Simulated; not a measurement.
`CCCCCCC` + `O=CO` → `CCCCC(=O)O` + `CCC`  (formal exchange of groups at a C–C bond)

Isolated molecules relaxed with PBE0-D4/def2-TZVP; ΔE leaves out vibrations. CCSD(T)/CBS adds triple-zeta CCSD(T) − MP2 to the extrapolated MP2 energy (def2 sets, frozen cores). This one scheme is used for every species. Functionals use def2-TZVPP. One conformer a species, not always the lowest.

`CCCCCCC`:

Cartesian coordinates in Å:
```
C -0.861 -3.153 -0.496
C -1.629 -2.179 0.383
C -0.792 -1.018 0.903
C -0.280 -0.077 -0.176
C 0.490 1.107 0.381
C 1.004 2.055 -0.690
C 1.772 3.236 -0.121
H -0.498 -2.677 -1.410
H -1.489 -3.996 -0.794
H 0.007 -3.557 0.033
H -2.488 -1.782 -0.172
H -2.048 -2.722 1.237
H -1.389 -0.440 1.618
H 0.060 -1.413 1.471
H 0.363 -0.623 -0.876
H -1.129 0.288 -0.769
H 1.337 0.742 0.977
H -0.150 1.662 1.078
H 0.158 2.418 -1.285
H 1.645 1.500 -1.386
H 2.642 2.900 0.450
H 1.144 3.825 0.553
H 2.130 3.902 -0.910
```

`O=CO`:

```xyz
5

O    -1.121    0.594   -0.418
C    -0.018    0.417    0.005
O     0.552   -0.776    0.191
H     0.681    1.213    0.299
H    -0.093   -1.448   -0.078
```

`CCCCC(=O)O`:

Cartesian coordinates in Å:
```
C 0.474 -2.263 -0.985
C 0.670 -0.886 -0.378
C -0.509 -0.452 0.479
C -0.336 0.926 1.089
C -0.431 2.040 0.086
O -0.868 1.952 -1.029
O 0.017 3.204 0.592
H -0.409 -2.284 -1.630
H 1.334 -2.561 -1.590
H 0.334 -3.022 -0.209
H 0.823 -0.152 -1.175
H 1.581 -0.878 0.234
H -0.657 -1.177 1.286
H -1.421 -0.462 -0.126
H 0.617 1.019 1.618
H -1.110 1.126 1.838
H -0.109 3.869 -0.099
```

`CCC`:

```xyz
11

C    -0.800   -0.801   -0.609
C    -0.354    0.168    0.473
C     1.062    0.676    0.258
H    -0.145   -1.676   -0.647
H    -0.772   -0.328   -1.595
H    -1.819   -1.155   -0.438
H    -1.045    1.017    0.512
H    -0.422   -0.320    1.452
H     1.366    1.371    1.045
H     1.150    1.198   -0.699
H     1.779   -0.150    0.248
```

| species | ωB97X-V energy (Eh) |
| --- | --- |
| `CCCCCCC` | -276.41869 |
| `O=CO` | -189.78302 |
| `CCCCC(=O)O` | -347.06685 |
| `CCC` | -119.14877 |

Task: Work out ΔE.

Result: ΔE = (-347.06685) + (-119.14877) − (-276.41869) − (-189.78302) = -0.01391 Eh = -8.7 kcal/mol. CCSD(T)/CBS gives -7.9 kcal/mol.

Largest T1 diagnostic among the species: 0.016.

From BLYP to BHLYP (50 % exact exchange), in def2-TZVPP and without D4, ΔE moves by −0.8 kcal/mol. Leaving LDA and LC-ωPBE aside and taking each functional with its dispersion term where it has one, the values, not all of them listed here, spread over 1.9 kcal/mol, from r2SCAN0-D4 to revPBE-D4. In def2-TZVPP, CCSD(T) changes the Hartree–Fock value by +1.7 kcal/mol (the triples alone add +0.1 kcal/mol) and MP2 changes it by +1.9 kcal/mol.

Wall-clock times of runs on species here (5 to 23 atoms): PBE0-D4/def2-TZVPP single point (4 runs), 1.6 to 8 s each on 2 to 3 threads, plus one NVIDIA H100 GPU for 2 of the runs; LC-wPBE/def2-TZVPP single point (2 runs), 1.6 to 3.8 s each on 2 threads, plus one NVIDIA H100 GPU for one of the runs; PBE-D4/def2-TZVPP single point (4 runs), 1.4 to 6.5 s each on 2 to 3 threads, plus one NVIDIA H100 GPU for 2 of the runs; wB97X-V/def2-TZVPP single point (4 runs), 3 to 7.5 s each on 2 to 3 threads, plus one NVIDIA H100 GPU for 2 of the runs; CCSD(T)/def2-TZVPP single point (4 runs), 11 to 55 s each on 2 to 3 threads, plus one NVIDIA H100 GPU for 2 of the runs; PBE0-D4/def2-TZVP vibrational analysis (2 runs), 51 s to 1.7 min each on 2 threads. They ran on AMD EPYC or AMD EPYC 7R13 (where recorded). Some hosts and some GPUs were shared, and the program was a development build.
